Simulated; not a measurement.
A made-up structure of C$_{2}$H$_{3}$OS (charge +1), singlet:

C1  (-0.971, -1.091, -0.685)
C2  (-0.253, -0.824, 0.035)
S3  (0.732, -0.649, 1.098)
O4  (0.835, 1.035, 0.552)
H5  (-1.603, -1.333, -1.317)
H6  (1.264, 1.214, -0.393)
H7  (-0.004, 1.649, 0.710)
(Å)

It is relaxed with PBE-D4/def2-SVP and then PBE0-D4/def2-TZVP. Atoms count as bonded within 1.22 times the sum of their covalent radii (H–H: 0.88 Å). The end point is not checked to be a true minimum.

Question: Does its bonding change? (A judgement: the text doesn't fix the answer.)

Answer: Computed: No: no bond forms or breaks.

Where it ends: The first stage lowers the energy by 4.73 eV in 8 steps. It ends as C₂H₃OS ([CH][C][S][OH2]), total charge +1:
```
7
angstrom
C -1.1904 -1.3626 -0.8306
C -0.3658 -0.9224 -0.0563
S 0.7456 -0.5192 1.0621
O 1.0339 1.2730 0.6860
H -1.9175 -1.7575 -1.5105
H 1.4341 1.4427 -0.1860
H 0.2600 1.8459 0.8353
```

Labels in which every atom is bracketed show which atoms are joined, not bond orders.

For scale, one of the runs: PBE0-D4/def2-TZVP relaxation, 148 basis functions, launched by `dft run in.yaml --threads 2 --pin off --events-out ev --progress --plain --max-ram 4352MiB`. The run took about 47 s on 2 CPU threads of an Intel Xeon Platinum 8175M (shared host).
